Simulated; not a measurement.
Input file for the program: R-wB97X-V/def2-TZVPPD on C2H2 (SMILES C#C) with ghost functions, monomers drawn apart or pushed together. Files ending in .json are basis or fitting sets from the Basis Set Exchange.

Input:
```yaml
crystal:
  periodic: [false, false, false]
  atoms:
    - {symbol: C, position_ang: [-0.55785498, -0.70549802, 4.92425378]}
    - {symbol: C, position_ang: [0.28839442, 0.13259542, 5.05134427]}
    - {symbol: H, position_ang: [-1.30919224, -1.45027907, 4.81584181]}
    - {symbol: H, position_ang: [1.03974879, 0.87609609, 5.16811181]}
basis:
  gaussian:
    orbitals: def2-TZVPPD.json
    ghost_atoms:
      - {symbol: Cl, position_ang: [-0.11766468, 0.53798936, -0.46653399]}
      - {symbol: H, position_ang: [-0.12369245, 0.34362504, 0.81057930]}
hamiltonian:
  xc: {name: wB97X-V}
scf: {lower_state_search: off}
```

The head of its log:

```
WARN dft: RAYON_NUM_THREADS=2 ignored (pool sized by the plan → 2); use --threads N
Functional definition: wB97X-V
these checks for a lower state are left out or cut short: stability, starts, cluster_reference, orbital_swaps, neighbouring_geometries, increment
integrals: 0.08 GiB planned
841 factors; their error is unknown
integrals: 0.12 GiB planned
223 factors; integrals over basis functions are off by at most 5.6e-5 eV
mean field: 0.70 GiB planned
mean field evaluation 1: about -2102.2745 eV, gradient 3.0e1 eV
mean field evaluation 2: about -2103.6824 eV, gradient 1.7e1 eV
```

Problem. What total energy does the run end on?

Solution. -77.3326 hartree.
